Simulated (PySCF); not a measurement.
The scaffold allenyl-X carries different groups X. Gas-phase values, no solvent. One relaxed conformer stands for each flexible species; it need not be the lowest. Strings in code marks are SMILES.

All values below come from PBE-D3(BJ)/def2-TZVP // PBE0-D3(BJ)/def2-TZVP run with PySCF 2.14.0. Delta-SCF ions had no search for a lower state. Excitations are Tamm–Dancoff values on a coarser integration grid. The basis has no diffuse functions, so Rydberg states are missing or too high.

```
species                        HOMO (eV)   LUMO (eV)  vertical ionisation energy (Delta-SCF) (eV)  S1 oscillator strength  S1 excitation (TDA) (eV)
----------------------------  ----------  ----------  -------------------------------------------  ----------------------  ------------------------
X = H                              -6.55       -0.70                                        10.03                   0.000                      5.86
X = ethyl                     (withheld)  (withheld)                                   (withheld)                   0.001                (withheld)
X = bromo (`C=C=CBr`)              -6.11       -2.02                                         9.17              (withheld)                      4.28
X = hydroxy (`C=C=CO`)        (withheld)       -1.32                                   (withheld)                   0.000                      4.21
X = methoxy (`C=C=COC`)            -5.29       -1.18                                         8.49                   0.000                      4.25
X = formyl (`C=C=CC=O`)            -5.92       -2.66                                            –                   0.000                      3.45
X = methylthio (`S(C=C=C)C`)  (withheld)  (withheld)                                         7.92                   0.000                      3.96
X = isocyano                       -6.87       -2.10                                            –                   0.001                      5.18
```

Complete the blanks.


- X = ethyl, HOMO (eV): -6.06
- X = ethyl, LUMO (eV): -0.61
- X = ethyl, vertical ionisation energy (Delta-SCF) (eV): 9.16
- X = ethyl, S1 excitation (TDA) (eV): 5.54
- X = bromo (`C=C=CBr`), S1 oscillator strength: 0.000
- X = hydroxy (`C=C=CO`), HOMO (eV): -5.40
- X = hydroxy (`C=C=CO`), vertical ionisation energy (Delta-SCF) (eV): 8.81
- X = methylthio (`S(C=C=C)C`), HOMO (eV): -4.99
- X = methylthio (`S(C=C=C)C`), LUMO (eV): -1.15
